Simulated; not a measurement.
Input (wB97X/def2-TZVPD):

Input:
```yaml
crystal:
  periodic: [false, false, false]
  atoms:
    - {symbol: Li, position_ang: [-0.00000000, -0.00000000, -1.22205568]}
    - {symbol: F, position_ang: [0.00000000, 0.00000000, 0.40735189]}
basis:
  gaussian:
    orbitals: def2-TZVPD
hamiltonian:
  xc: {name: wB97X}
total_charge: -1
magnetization: {spin_polarized: true, initial_magnetization: 1}
```

End of the output:

```
integrals: 0.02 GiB planned
362 factors; their error is unknown
integrals: 0.05 GiB planned
137 factors; integrals over basis functions are off by at most 3.8e-5 eV
mean field: 0.19 GiB planned
mean field evaluation 1: about -2907.5409 eV, gradient 6.5e1 eV
mean field evaluation 2: about -2905.5392 eV, gradient 8.8e1 eV
mean field evaluation 4: about -2923.7955 eV, gradient 1.9e0 eV
mean field evaluation 8: about -2923.9358 eV, gradient 1.1e-1 eV
mean field evaluation 16: about -2923.9422 eV, gradient 5.8e-4 eV
mean field -2923.94223251 eV, -107.4528951255 hartree, gradient 4.3e-5 eV, S^2 0.750579; 1 other end points of the search recorded, 0 dependent functions left out
reference -2923.94224667 eV, -107.4528956459 hartree; 7, 6 occupied and 50, 51 virtual orbitals, 362 factors
Total energy: -2923.94224667 eV, -107.4528956459 hartree
```
